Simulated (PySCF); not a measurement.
**Telling isomers of C₄H₈O apart by NMR**

One conformer, in vacuum, rapidly exchanging positions averaged, non-relativistic. Coordinates at the PBE0-D3(BJ)/def2-SVP level; J: B3LYP/pcJ-1 (spin–dipole term left out of most H,H and C,H couplings); shielding tensors at PBE0/pcSseg-1 (GIAO); PySCF 2.14.0 with density-fitted response routines.

Scale: ¹H and ¹³C vs TMS (reference shieldings calculated alike). Multiplet labels drop J under 1 Hz and among equivalent protons, and merge close values. Unscaled 3J(H,H) run several per cent high. Vicinal couplings that depend on rotamer populations or ring flexing (ring, CH–CH, X–H and H–F types) are those of the one conformer. Shifts are as computed. Against solution values, carbons near 30 ppm lie about +2 ppm off and those near 130 ppm about +5 ppm. Of 1313 compounds with measured shifts, 239 miss one by over three times the rms of a fit or turn the order of signals round; such compounds aren't used in these exercises.

(1) Tabulate the signals of `C=CCOC`, `CC(C)C=O` and their relative energies.

(2) What is the quickest way to tell C=CCOC from CC(C)C=O?

Results:

(1) 
| SMILES | carbon types | δC | δH | E rel. (kcal/mol) |
| --- | --- | --- | --- | --- |
| C=CCOC | 1×CH 2×CH2 1×CH3 | 146.2, 122.7, 77.8, 59.2 | 6.22 (ddt, 1H), 5.41 (dq, 1H), 5.30 (dq, 1H), 3.65 (dt, 2H), 3.27 (s, 3H) | 27.7 |
| CC(C)C=O | 2×CH 2×CH3 | 207.3, 44.7, 16.1 | 9.73 (s, 1H), 1.93 (sept, 1H), 1.06 (d, 6H) | 0.0 |

Energies are electronic energies at PBE0/pcSseg-1 on these geometries, without zero-point or thermal terms, each for the one conformer computed, which needn't be the lowest.

(2) Count the carbon signals: 4 against 3. The first has a terminal =CH2 carbon at 122.7 ppm, the second an aldehyde carbonyl carbon (CH) at 207.3 ppm. Their most deshielded carbons lie at 146.2 and 207.3 ppm. In the proton spectra the most deshielded non-exchanging signals are 6.22 (ddt, J = 18.5, 11.6, 7.3 Hz, 1H) and 9.73 (s, 1H).

Wall times with 13 atoms in the input: PBE0/pcSseg-1 NMR shielding (2 runs), 8.4 to 10 s each; B3LYP/pcJ-1 indirect spin-spin coupling (2 runs), 20 to 21 s each. They ran on one thread (processor not recorded). Each time covers all that its run computed.
